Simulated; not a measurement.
Born–Oppenheimer molecular dynamics of CH6AlN (9 atoms, charge 0, multiplicity 1). It starts at the highest image of a converged band. Of that band: Neighbouring images differ by up to 3.2 eV, so the band resolves the path poorly. A vibrational analysis at the climbing image gives one clearly imaginary mode, 1513i cm⁻¹: a first-order saddle point.

These are results of an electronic-structure code, RKS BHLYP-D4/def2-mTZVP, not measurements.

```json
{"ensemble": "NVE (velocity Verlet)", "time step": "0.5 fs", "steps asked": "200", "starting velocities drawn for": "100 K", "seed": "6601"}
```

First frame:

```xyz
9
Properties=species:S:1:pos:R:3
Al -0.357 -0.142 0.856
H 0.989 -0.066 1.655
C 1.738 0.101 0.104
H 1.783 -0.757 -0.563
H 1.616 1.029 -0.450
H 2.660 0.152 0.667
N -1.109 -0.113 -0.736
H -2.093 -0.194 -0.906
H -0.609 -0.011 -1.601
```

(1) What does the run give?

(2) What happens to the structure?

(3) How do temperature and energy run in time?

Results:

(1) All steps were run.

* steps done: 200
* time covered: 100 fs
* mean temperature over the second half: 2182 K
* spread of the potential energy over the second half: 59.3 meV per atom
* mean potential energy of the second half above the start: -209.4 meV per atom

The conserved energy stayed within 0.68 meV per atom of its start (net change -0.2 meV per atom), so the integration is sound. The kinetic energy rose, since the run started high on the potential surface and went downhill. A run of 0.1 ps of so small a system gives no equilibrium averages. The orbitals stay closed-shell, which can raise the energy where a bond breaks towards radicals; this wasn't checked here.

(2) Between its relaxed ends the band would form H2–C3 and break Al1–H2, Al1–C3. These pairs go: H2–C3 1.73 → 3.07 Å, Al1–H2 1.57 → 1.43 Å, Al1–C3 2.24 → 2.02 Å. In the last frame they stand as before the step (other bonds may differ from the relaxed reactants and products). These pairs come and go: their bonding changes 8 times, last at 94 of 100 fs, so the outcome isn't settled. It ends as one piece, CH6AlN. Pairs count as bonded within 1.25 times the sum of covalent radii (0.12 Å more for H–H). The details hang on the random start.

(3) 
```json
{"time (fs)": "0", "T (K)": "100", "potential energy less start (eV)": "0.000", "conserved less start (meV/atom)": "0.00"}
{"time (fs)": "8", "T (K)": "120", "potential energy less start (eV)": "-0.017", "conserved less start (meV/atom)": "0.10"}
{"time (fs)": "16", "T (K)": "1900", "potential energy less start (eV)": "-1.628", "conserved less start (meV/atom)": "0.03"}
{"time (fs)": "24", "T (K)": "2708", "potential energy less start (eV)": "-2.360", "conserved less start (meV/atom)": "0.01"}
{"time (fs)": "32", "T (K)": "1838", "potential energy less start (eV)": "-1.573", "conserved less start (meV/atom)": "-0.01"}
{"time (fs)": "40", "T (K)": "1266", "potential energy less start (eV)": "-1.051", "conserved less start (meV/atom)": "0.38"}
{"time (fs)": "48", "T (K)": "1948", "potential energy less start (eV)": "-1.672", "conserved less start (meV/atom)": "0.03"}
{"time (fs)": "56", "T (K)": "1908", "potential energy less start (eV)": "-1.634", "conserved less start (meV/atom)": "0.13"}
{"time (fs)": "64", "T (K)": "2273", "potential energy less start (eV)": "-1.965", "conserved less start (meV/atom)": "0.09"}
{"time (fs)": "72", "T (K)": "1565", "potential energy less start (eV)": "-1.326", "conserved less start (meV/atom)": "0.03"}
{"time (fs)": "80", "T (K)": "1922", "potential energy less start (eV)": "-1.651", "conserved less start (meV/atom)": "-0.29"}
{"time (fs)": "88", "T (K)": "2276", "potential energy less start (eV)": "-1.969", "conserved less start (meV/atom)": "0.02"}
{"time (fs)": "96", "T (K)": "3207", "potential energy less start (eV)": "-2.813", "conserved less start (meV/atom)": "-0.17"}
```

The run took 9.3 min on 2 threads of Intel(R) Xeon(R) Processor @ 2.50GHz (Skylake/Cascade Lake), with other jobs on the host, peak memory 0.15 GiB.
